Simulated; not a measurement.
Job for the program: FCI/cc-pVDZ on HF, a point of a bond scan (R = 1.387 Å).

Input:
```yaml
crystal:
  periodic: [false, false, false]
  atoms:
    - {symbol: F, position_ang: [-0.00000000, -0.00000000, -0.09245145]}
    - {symbol: H, position_ang: [0.00000000, 0.00000000, 1.29432030]}
basis:
  gaussian:
    orbitals: cc-pVDZ
magnetization: {spin_polarized: false}
correlation: {method: fci, electrons: outside_noble_gas}
```

Program output:

```
WARN dft: RAYON_NUM_THREADS=1 ignored (pool sized by the plan → 1); use --threads N
Functional definition: HF
integrals: 0.00 GiB planned
273 factors; integrals over basis functions are off by at most 2.6e-7 eV
mean field: 0.04 GiB planned
mean field evaluation 1: about -2716.4632 eV, gradient 2.9e1 eV
mean field evaluation 2: about -2716.4632 eV, gradient 2.9e1 eV
mean field evaluation 4: about -2718.4989 eV, gradient 3.2e0 eV
mean field evaluation 8: about -2718.5425 eV, gradient 6.3e-5 eV
mean field -2718.54253056 eV, -99.9045953038 hartree, gradient 1.8e-6 eV, S^2 0.000000; 0 other end points of the search recorded, 0 dependent functions left out; unrestricted orbitals would lower it
mean field evaluation 16: about -2718.6925 eV, gradient 3.3e-1 eV
1 core orbitals not correlated
reference -2718.54253056 eV, -99.9045953038 hartree; 4, 4 occupied and 14, 14 virtual orbitals, 273 factors
configuration interaction: 0.76 GiB planned
state -2724.88539152 eV, -100.1376911448 hartree
Total energy: -2724.88539152 eV, -100.1376911448 hartree
```

The calculation finished and met its thresholds.

Cost: around 9 core-seconds (rough).
